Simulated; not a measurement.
in.yaml

```yaml
crystal:
  periodic: [false, false, false]
  atoms:
    - {symbol: Si, position_ang: [0.000000, 0.000000, 0.000000]}
    - {symbol: C, position_ang: [0.000000, 0.000000, 4.607000]}
basis:
  gaussian: {orbitals: 6-31G}
magnetization: {spin_polarized: false, initial_magnetization: 2}
correlation: {method: fic_nevpt4_sd, electrons: outside_noble_gas, active_space: {window: {electrons: 2, orbitals: 7}}}
accuracy: high
```

```sh
$ dft run in.yaml --threads 1 --pin off --events-out ev --progress --plain --max-ram 2393MiB
```

The program prints:

```
431 factors; integrals over basis functions are off by at most 3.3e-9 eV
mean field evaluation 1: about -8875.5958 eV, gradient 1.6e1 eV
mean field evaluation 2: about -8875.6033 eV, gradient 1.6e1 eV
mean field evaluation 4: about -8870.9283 eV, gradient 3.7e1 eV
mean field evaluation 8: about -8883.0686 eV, gradient 8.6e-1 eV
mean field evaluation 16: about -8883.0908 eV, gradient 1.2e-8 eV
mean field evaluation 32: about -8883.0708 eV, gradient 1.4e-5 eV
mean field evaluation 64: about -8883.0250 eV, gradient 8.1e-4 eV
mean field evaluation 96: about -8883.0761 eV, gradient 1.0e-1 eV
mean field evaluation 128: about -8883.0759 eV, gradient 1.0e-1 eV
mean field evaluation 160: about -8883.0617 eV, gradient 2.3e-2 eV
mean field evaluation 192: about -8883.0902 eV, gradient 2.3e-2 eV
mean field evaluation 224: about -8883.0908 eV, gradient 7.4e-3 eV
mean field evaluation 256: about -8882.2544 eV, gradient 2.2e-1 eV
mean field evaluation 288: about -8878.8620 eV, gradient 7.7e0 eV
mean field evaluation 320: about -8879.4626 eV, gradient 1.5e0 eV
mean field evaluation 352: about -8883.0098 eV, gradient 4.7e-2 eV
mean field evaluation 384: about -8876.9089 eV, gradient 1.7e1 eV
mean field -8883.09078734 eV, -326.4475652595 hartree, gradient 3.9e-8 eV, S^2 2.000000; 24 other end points of the search recorded, 0 dependent functions left out
reference -8883.09078734 eV, -326.4475652595 hartree; 11, 9 occupied and 11, 13 virtual orbitals, 431 factors
state -8883.18707794 eV, -326.4511038737 hartree
state -8883.18707794 eV, -326.4511038737 hartree; corrected -8884.95707395 eV, -326.5161500273 hartree
state -8883.16774268 eV, -326.4503933161 hartree
state -8883.16774268 eV, -326.4503933161 hartree; corrected -8884.95671211 eV, -326.5161367301 hartree
state -8883.18707794 eV, -326.4511038737 hartree; corrected -8884.95707395 eV, -326.5161500273 hartree
state -8882.34583329 eV, -326.4201887033 hartree
state -8882.34583329 eV, -326.4201887033 hartree; corrected -8884.35311602 eV, -326.4939549829 hartree
state -8883.18707794 eV, -326.4511038737 hartree; corrected -8884.95707395 eV, -326.5161500273 hartree
WARN: 3 active orbitals are nearly empty or full. The corrections depend on them more than the energy does, and are more stable in an active space without them
Total energy: -8884.95707395 eV, -326.5161500273 hartree
```

Ran on 1 thread of Arm Neoverse V1, shared host: 6.5 s wall, 0.14 GiB peak host memory.
